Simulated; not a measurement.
# Molecular dynamics of ClH$_{4}$NSi

Input file:

```yaml
crystal:
  periodic: [false, false, false]
  atoms:
    - { symbol: Si, position_ang: [-0.429709, 0.125268, 0.472022] }
    - { symbol: H, position_ang: [1.075931, 0.112507, 1.244061] }
    - { symbol: Cl, position_ang: [2.247371, -0.224783, 0.303703] }
    - { symbol: "N", position_ang: [-0.929463, 1.429359, -0.503741] }
    - { symbol: H, position_ang: [-1.207091, 1.34709, -1.487662] }
    - { symbol: H, position_ang: [-0.863132, 2.402504, -0.189525] }
    - { symbol: H, position_ang: [-0.725709, -1.062447, -0.426158] }
basis:
  gaussian: { orbitals: def2-SVP }
hamiltonian:
  xc: lda
md:
  timestep: 0.5
  n_steps: 200
  ensemble: nve
  temperature: 100.0
  initial_velocities: maxwell_boltzmann
  seed: 8559
```

Run as:

```bash
$ dft run input.yaml --threads 1 --pin off --max-ram 2048MiB --backend cpu --events-out ev --progress --plain --runs-dir out
```

It starts at the highest image of a converged band, a first-order saddle point between two minima.

Output, in part (one step line in 3, the closing report, with atoms numbered from 0):

```
md step     0: t =     0.00 fs  T =   100.0 K  F+E_penalty+E_count = -21862.20724902 eV  E_kin = 0.064630 eV  conserved = -21862.14261902 eV  (27 SCF iters)
md step     3: t =     1.50 fs  T =    88.2 K  F+E_penalty+E_count = -21862.19953013 eV  E_kin = 0.057008 eV  conserved = -21862.14252187 eV  (29 SCF iters)
md step     6: t =     3.00 fs  T =    68.9 K  F+E_penalty+E_count = -21862.18695651 eV  E_kin = 0.044505 eV  conserved = -21862.14245196 eV  (29 SCF iters)
md step     9: t =     4.50 fs  T =    56.1 K  F+E_penalty+E_count = -21862.17870350 eV  E_kin = 0.036234 eV  conserved = -21862.14246986 eV  (29 SCF iters)
md step    12: t =     6.00 fs  T =    49.1 K  F+E_penalty+E_count = -21862.17415619 eV  E_kin = 0.031710 eV  conserved = -21862.14244650 eV  (29 SCF iters)
md step    15: t =     7.50 fs  T =    50.4 K  F+E_penalty+E_count = -21862.17503924 eV  E_kin = 0.032549 eV  conserved = -21862.14249043 eV  (29 SCF iters)
md step    18: t =     9.00 fs  T =    51.2 K  F+E_penalty+E_count = -21862.17565268 eV  E_kin = 0.033092 eV  conserved = -21862.14256081 eV  (28 SCF iters)
md step    21: t =    10.50 fs  T =    40.4 K  F+E_penalty+E_count = -21862.16861817 eV  E_kin = 0.026140 eV  conserved = -21862.14247864 eV  (30 SCF iters)
md step    24: t =    12.00 fs  T =    32.5 K  F+E_penalty+E_count = -21862.16342215 eV  E_kin = 0.021002 eV  conserved = -21862.14241975 eV  (30 SCF iters)
md step    27: t =    13.50 fs  T =    37.8 K  F+E_penalty+E_count = -21862.16690441 eV  E_kin = 0.024402 eV  conserved = -21862.14250214 eV  (29 SCF iters)
md step    30: t =    15.00 fs  T =    42.9 K  F+E_penalty+E_count = -21862.17021113 eV  E_kin = 0.027694 eV  conserved = -21862.14251703 eV  (30 SCF iters)
md step    33: t =    16.50 fs  T =    43.5 K  F+E_penalty+E_count = -21862.17058895 eV  E_kin = 0.028099 eV  conserved = -21862.14248986 eV  (30 SCF iters)
md step    36: t =    18.00 fs  T =    43.6 K  F+E_penalty+E_count = -21862.17067962 eV  E_kin = 0.028180 eV  conserved = -21862.14249955 eV  (30 SCF iters)
md step    39: t =    19.50 fs  T =    43.3 K  F+E_penalty+E_count = -21862.17041539 eV  E_kin = 0.027964 eV  conserved = -21862.14245180 eV  (29 SCF iters)
md step    42: t =    21.00 fs  T =    51.4 K  F+E_penalty+E_count = -21862.17562990 eV  E_kin = 0.033199 eV  conserved = -21862.14243049 eV  (29 SCF iters)
md step    45: t =    22.50 fs  T =    69.9 K  F+E_penalty+E_count = -21862.18770634 eV  E_kin = 0.045161 eV  conserved = -21862.14254541 eV  (29 SCF iters)
md step    48: t =    24.00 fs  T =    78.3 K  F+E_penalty+E_count = -21862.19319506 eV  E_kin = 0.050616 eV  conserved = -21862.14257941 eV  (29 SCF iters)
md step    51: t =    25.50 fs  T =    69.7 K  F+E_penalty+E_count = -21862.18755476 eV  E_kin = 0.045047 eV  conserved = -21862.14250786 eV  (29 SCF iters)
md step    54: t =    27.00 fs  T =    57.0 K  F+E_penalty+E_count = -21862.17929535 eV  E_kin = 0.036822 eV  conserved = -21862.14247382 eV  (30 SCF iters)
md step    57: t =    28.50 fs  T =    49.0 K  F+E_penalty+E_count = -21862.17409885 eV  E_kin = 0.031656 eV  conserved = -21862.14244287 eV  (29 SCF iters)
md step    60: t =    30.00 fs  T =    52.1 K  F+E_penalty+E_count = -21862.17612050 eV  E_kin = 0.033673 eV  conserved = -21862.14244704 eV  (30 SCF iters)
md step    63: t =    31.50 fs  T =    63.4 K  F+E_penalty+E_count = -21862.18354689 eV  E_kin = 0.040993 eV  conserved = -21862.14255343 eV  (31 SCF iters)
md step    66: t =    33.00 fs  T =    64.2 K  F+E_penalty+E_count = -21862.18401138 eV  E_kin = 0.041464 eV  conserved = -21862.14254737 eV  (30 SCF iters)
md step    69: t =    34.50 fs  T =    54.8 K  F+E_penalty+E_count = -21862.17784716 eV  E_kin = 0.035398 eV  conserved = -21862.14244957 eV  (30 SCF iters)
md step    72: t =    36.00 fs  T =    52.3 K  F+E_penalty+E_count = -21862.17627416 eV  E_kin = 0.033813 eV  conserved = -21862.14246084 eV  (30 SCF iters)
md step    75: t =    37.50 fs  T =    56.4 K  F+E_penalty+E_count = -21862.17895335 eV  E_kin = 0.036457 eV  conserved = -21862.14249587 eV  (30 SCF iters)
md step    78: t =    39.00 fs  T =    61.0 K  F+E_penalty+E_count = -21862.18189649 eV  E_kin = 0.039411 eV  conserved = -21862.14248557 eV  (30 SCF iters)
md step    81: t =    40.50 fs  T =    65.9 K  F+E_penalty+E_count = -21862.18509662 eV  E_kin = 0.042566 eV  conserved = -21862.14253096 eV  (30 SCF iters)
md step    84: t =    42.00 fs  T =    64.3 K  F+E_penalty+E_count = -21862.18408512 eV  E_kin = 0.041586 eV  conserved = -21862.14249955 eV  (30 SCF iters)
md step    87: t =    43.50 fs  T =    63.8 K  F+E_penalty+E_count = -21862.18361306 eV  E_kin = 0.041221 eV  conserved = -21862.14239183 eV  (30 SCF iters)
md step    90: t =    45.00 fs  T =    82.5 K  F+E_penalty+E_count = -21862.19579365 eV  E_kin = 0.053343 eV  conserved = -21862.14245106 eV  (30 SCF iters)
md step    93: t =    46.50 fs  T =   110.2 K  F+E_penalty+E_count = -21862.21376765 eV  E_kin = 0.071212 eV  conserved = -21862.14255562 eV  (30 SCF iters)
md step    96: t =    48.00 fs  T =   127.9 K  F+E_penalty+E_count = -21862.22518722 eV  E_kin = 0.082690 eV  conserved = -21862.14249714 eV  (28 SCF iters)
md step    99: t =    49.50 fs  T =   145.0 K  F+E_penalty+E_count = -21862.23612575 eV  E_kin = 0.093705 eV  conserved = -21862.14242112 eV  (29 SCF iters)
md step   102: t =    51.00 fs  T =   177.4 K  F+E_penalty+E_count = -21862.25703127 eV  E_kin = 0.114664 eV  conserved = -21862.14236707 eV  (29 SCF iters)
md step   105: t =    52.50 fs  T =   238.8 K  F+E_penalty+E_count = -21862.29663258 eV  E_kin = 0.154348 eV  conserved = -21862.14228507 eV  (29 SCF iters)
md step   108: t =    54.00 fs  T =   344.2 K  F+E_penalty+E_count = -21862.36475502 eV  E_kin = 0.222443 eV  conserved = -21862.14231190 eV  (29 SCF iters)
md step   111: t =    55.50 fs  T =   490.2 K  F+E_penalty+E_count = -21862.45917481 eV  E_kin = 0.316837 eV  conserved = -21862.14233742 eV  (28 SCF iters)
md step   114: t =    57.00 fs  T =   676.1 K  F+E_penalty+E_count = -21862.57913808 eV  E_kin = 0.436958 eV  conserved = -21862.14217963 eV  (28 SCF iters)
md step   117: t =    58.50 fs  T =   933.4 K  F+E_penalty+E_count = -21862.74532409 eV  E_kin = 0.603264 eV  conserved = -21862.14206045 eV  (27 SCF iters)
md step   120: t =    60.00 fs  T =  1287.6 K  F+E_penalty+E_count = -21862.97438743 eV  E_kin = 0.832144 eV  conserved = -21862.14224383 eV  (27 SCF iters)
md step   123: t =    61.50 fs  T =  1711.4 K  F+E_penalty+E_count = -21863.24875905 eV  E_kin = 1.106058 eV  conserved = -21862.14270082 eV  (27 SCF iters)
md step   126: t =    63.00 fs  T =  2130.5 K  F+E_penalty+E_count = -21863.52023503 eV  E_kin = 1.376939 eV  conserved = -21862.14329562 eV  (27 SCF iters)
md step   129: t =    64.50 fs  T =  2452.9 K  F+E_penalty+E_count = -21863.72898886 eV  E_kin = 1.585295 eV  conserved = -21862.14369346 eV  (27 SCF iters)
md step   132: t =    66.00 fs  T =  2625.7 K  F+E_penalty+E_count = -21863.84070388 eV  E_kin = 1.697018 eV  conserved = -21862.14368624 eV  (28 SCF iters)
md step   135: t =    67.50 fs  T =  2665.8 K  F+E_penalty+E_count = -21863.86645407 eV  E_kin = 1.722929 eV  conserved = -21862.14352533 eV  (28 SCF iters)
md step   138: t =    69.00 fs  T =  2613.5 K  F+E_penalty+E_count = -21863.83254342 eV  E_kin = 1.689111 eV  conserved = -21862.14343242 eV  (28 SCF iters)
md step   141: t =    70.50 fs  T =  2493.9 K  F+E_penalty+E_count = -21863.75511946 eV  E_kin = 1.611809 eV  conserved = -21862.14331081 eV  (28 SCF iters)
md step   144: t =    72.00 fs  T =  2331.5 K  F+E_penalty+E_count = -21863.65005361 eV  E_kin = 1.506869 eV  conserved = -21862.14318482 eV  (28 SCF iters)
md step   147: t =    73.50 fs  T =  2151.1 K  F+E_penalty+E_count = -21863.53334799 eV  E_kin = 1.390269 eV  conserved = -21862.14307923 eV  (28 SCF iters)
md step   150: t =    75.00 fs  T =  1974.0 K  F+E_penalty+E_count = -21863.41875973 eV  E_kin = 1.275767 eV  conserved = -21862.14299224 eV  (28 SCF iters)
md step   153: t =    76.50 fs  T =  1817.5 K  F+E_penalty+E_count = -21863.31762918 eV  E_kin = 1.174630 eV  conserved = -21862.14299888 eV  (27 SCF iters)
md step   156: t =    78.00 fs  T =  1692.6 K  F+E_penalty+E_count = -21863.23672398 eV  E_kin = 1.093908 eV  conserved = -21862.14281611 eV  (27 SCF iters)
md step   159: t =    79.50 fs  T =  1653.7 K  F+E_penalty+E_count = -21863.21119659 eV  E_kin = 1.068817 eV  conserved = -21862.14237930 eV  (27 SCF iters)
md step   162: t =    81.00 fs  T =  1783.0 K  F+E_penalty+E_count = -21863.29506640 eV  E_kin = 1.152331 eV  conserved = -21862.14273551 eV  (27 SCF iters)
md step   165: t =    82.50 fs  T =  2010.3 K  F+E_penalty+E_count = -21863.44302086 eV  E_kin = 1.299270 eV  conserved = -21862.14375075 eV  (27 SCF iters)
md step   168: t =    84.00 fs  T =  2148.5 K  F+E_penalty+E_count = -21863.53264360 eV  E_kin = 1.388548 eV  conserved = -21862.14409597 eV  (27 SCF iters)
md step   171: t =    85.50 fs  T =  2127.2 K  F+E_penalty+E_count = -21863.51859665 eV  E_kin = 1.374813 eV  conserved = -21862.14378336 eV  (27 SCF iters)
md step   174: t =    87.00 fs  T =  2007.9 K  F+E_penalty+E_count = -21863.44114192 eV  E_kin = 1.297683 eV  conserved = -21862.14345940 eV  (27 SCF iters)
md step   177: t =    88.50 fs  T =  1865.4 K  F+E_penalty+E_count = -21863.34881406 eV  E_kin = 1.205599 eV  conserved = -21862.14321517 eV  (27 SCF iters)
md step   180: t =    90.00 fs  T =  1758.8 K  F+E_penalty+E_count = -21863.27971207 eV  E_kin = 1.136724 eV  conserved = -21862.14298782 eV  (27 SCF iters)
md step   183: t =    91.50 fs  T =  1734.1 K  F+E_penalty+E_count = -21863.26373845 eV  E_kin = 1.120718 eV  conserved = -21862.14302069 eV  (27 SCF iters)
md step   186: t =    93.00 fs  T =  1780.4 K  F+E_penalty+E_count = -21863.29404884 eV  E_kin = 1.150692 eV  conserved = -21862.14335709 eV  (27 SCF iters)
md step   189: t =    94.50 fs  T =  1822.6 K  F+E_penalty+E_count = -21863.32165564 eV  E_kin = 1.177977 eV  conserved = -21862.14367827 eV  (27 SCF iters)
md step   192: t =    96.00 fs  T =  1783.7 K  F+E_penalty+E_count = -21863.29643020 eV  E_kin = 1.152793 eV  conserved = -21862.14363678 eV  (27 SCF iters)
md step   195: t =    97.50 fs  T =  1665.7 K  F+E_penalty+E_count = -21863.21950384 eV  E_kin = 1.076555 eV  conserved = -21862.14294863 eV  (26 SCF iters)
md step   198: t =    99.00 fs  T =  1602.5 K  F+E_penalty+E_count = -21863.17784961 eV  E_kin = 1.035719 eV  conserved = -21862.14213071 eV  (27 SCF iters)
md step   200: t =   100.00 fs  T =  1671.8 K  F+E_penalty+E_count = -21863.22267050 eV  E_kin = 1.080501 eV  conserved = -21862.14216955 eV  (26 SCF iters)
Total energy: -21863.22269880 eV, -803.4586147562 hartree
Atom 0 at    -0.120304     0.116318     0.471942 Å, force     0.810589    -3.319578    -1.858300 eV/Å
Atom 1 at     0.380538     0.016048     1.793088 Å, force    -1.357015     0.436552     2.311404 eV/Å
Atom 2 at     1.918876    -0.159506     0.268655 Å, force     1.768630    -0.014772    -0.910516 eV/Å
Atom 3 at    -0.727467     1.314876    -0.469289 Å, force    -1.091911     2.216315     0.338721 eV/Å
Atom 4 at    -0.554314     1.209722    -1.467205 Å, force    -0.146050     0.215052    -0.306971 eV/Å
Atom 5 at    -0.839142     2.269465    -0.100798 Å, force     0.112609    -0.042142    -0.542719 eV/Å
Atom 6 at    -0.581932    -1.151092    -0.328299 Å, force    -0.096853     0.508573     0.968380 eV/Å
Dipole moment:    -0.452563     0.452111    -0.065944 e Å
```

All steps were run. The conserved energy stayed within 0.22 meV per atom of its start (net change 0.064 meV per atom), so the integration is sound. The kinetic energy rose, since the run started high on the potential surface and went downhill. A run of 0.1 ps of so small a system gives no equilibrium averages. The orbitals stay closed-shell, which can raise the energy where a bond breaks towards radicals; this wasn't checked here.

Between its relaxed ends the band would form H2–Cl3 and break Si1–H2, Si1–Cl3. These pairs go: H2–Cl3 1.54 → 2.17 Å, Si1–H2 1.69 → 1.42 Å, Si1–Cl3 2.71 → 2.07 Å. In the last frame they stand as before the step (other bonds may differ from the relaxed reactants and products). It ends as one piece, ClH4NSi. Pairs count as bonded within 1.25 times the sum of covalent radii (0.12 Å more for H–H).

Last frame:

```xyz
7
Properties=species:S:1:pos:R:3
Si -0.120 0.116 0.472
H 0.381 0.016 1.793
Cl 1.919 -0.160 0.269
N -0.728 1.315 -0.469
H -0.554 1.210 -1.467
H -0.839 2.269 -0.101
H -0.582 -1.151 -0.328
```

The run took 5.1 min on 1 thread of Arm Neoverse N1, on a shared host, peak memory 0.11 GiB.
